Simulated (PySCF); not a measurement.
Compound: cyclopropylacetonitrile, C5H7N.
Bonds: N1–C2 (triple), C2–C3, C3–C4, C4–C5, C5–C6, C4–C6. Hydrogens: H7, H8 on C3; H9 on C4; H10, H11 on C5; H12, H13 on C6.

The same species was optimised twice, with GFN2-xTB and with PBE0-D3(BJ)/def2-SVP (PySCF), and the same property calculations (PySCF, gas phase) were run on both structures.

```tsv
coordinate	GFN2-xTB	PBE0-D3(BJ)/def2-SVP	change
C2–C3 (Å)	1.442	1.460	+0.018
N1≡C2 (Å)	1.143	1.157	+0.014
C3–C4 (Å)	1.517	1.513	-0.004
C5–C6 (Å)	1.499	1.500	+0.001
C4–C5 (Å)	1.498	1.499	+0.001
C4–C6 (Å)	1.498	1.498	0.000
C2–C3–C4 (°)	110.6	112.9	+2.3
C3–C4–C6 (°)	119.6	120.0	+0.4
C3–C4–C5 (°)	119.2	119.4	+0.2
N1–C2–C3 (°)	179.1	179.3	+0.2
C5–C4–C6 (°)	60.0	60.1	+0.1
C4–C5–C6 (°)	60.0	59.9	-0.1
C4–C6–C5 (°)	60.0	60.0	0.0
C2–C3–C4–C5 (°)	155	154	-1
```

Rotational constants: A = 10928, B = 2045, C = 1865 MHz (GFN2-xTB) against A = 10975, B = 1994, C = 1823 MHz (PBE0-D3(BJ)/def2-SVP). Point groups within 0.08 Å: C1 and C1. Atoms that the bonding makes alike are paired by their places after alignment.

On the GFN2-xTB structure: isotropic polarisability (au) 59.4 [CAM-B3LYP/def2-SVPD]; HOMO (eV) -10.20 [CAM-B3LYP/def2-SVPD]; LUMO (eV) 1.15 [CAM-B3LYP/def2-SVPD]; dipole (D) 4.17 [CAM-B3LYP/def2-SVPD]; HOMO (eV) -8.78 [PBE0/pcSseg-1]; LUMO (eV) 0.80 [PBE0/pcSseg-1]; dipole (D) 4.07 [PBE0/pcSseg-1]; GIAO shielding of N1 (ppm) -30.6 [PBE0/pcSseg-1]; GIAO shielding of C2 (ppm) 63.3 [PBE0/pcSseg-1]; GIAO shielding of C3 (ppm) 163.9 [PBE0/pcSseg-1]; GIAO shielding of C4 (ppm) 175.1 [PBE0/pcSseg-1]; GIAO shielding of C5/C6 (mean) (ppm) 179.8 [PBE0/pcSseg-1].

Question: What do these properties become on the PBE0-D3(BJ)/def2-SVP structure?

Answer: 
```tsv
property	level	on GFN2-xTB	on PBE0-D3(BJ)/def2-SVP	change
isotropic polarisability (au)	CAM-B3LYP/def2-SVPD	59.4	60.5	+1.1
HOMO (eV)	CAM-B3LYP/def2-SVPD	-10.20	-10.19	+0.01
LUMO (eV)	CAM-B3LYP/def2-SVPD	1.15	1.12	-0.03
dipole (D)	CAM-B3LYP/def2-SVPD	4.17	4.21	+0.04
energy, GFN2-xTB geometry as zero (kcal/mol)	CAM-B3LYP/def2-SVPD	0.0	-0.7	-0.7
HOMO (eV)	PBE0/pcSseg-1	-8.78	-8.77	+0.01
LUMO (eV)	PBE0/pcSseg-1	0.80	0.69	-0.11
dipole (D)	PBE0/pcSseg-1	4.07	4.11	+0.04
energy, GFN2-xTB geometry as zero (kcal/mol)	PBE0/pcSseg-1	0.0	-0.5	-0.5
GIAO shielding of N1 (ppm)	PBE0/pcSseg-1	-30.6	-38.2	-7.6
GIAO shielding of C2 (ppm)	PBE0/pcSseg-1	63.3	60.7	-2.6
GIAO shielding of C3 (ppm)	PBE0/pcSseg-1	163.9	160.8	-3.1
GIAO shielding of C4 (ppm)	PBE0/pcSseg-1	175.1	174.9	-0.2
GIAO shielding of C5/C6 (mean) (ppm)	PBE0/pcSseg-1	179.8	177.6	-2.2
```

The heavy atoms differ by 0.030 Å rms after alignment. Among bonds between heavy atoms C2–C3 changes most (+0.018 Å). Changes are differences of the printed values. Neither structure is proved a minimum here.

Shape of the structure used: `[N:1]#[C:2][CH2:3][CH:4]1[CH2:5][CH2:6]1`: C2–C3–C4–C5 154°.

Wall-clock times with 13 atoms in the input: PBE0/pcSseg-1 NMR shielding (2 runs), 8.4 to 12 s each; PBE0-D3(BJ)/def2-SVP geometry optimisation, 33 s; TDDFT CAM-B3LYP/def2-SVPD (2 runs), 18 s to 1.7 min each. They ran on one thread of Intel Xeon 6975P-C (where recorded). Each time covers all that its run computed. Some hosts were shared with other jobs, which can slow a run.
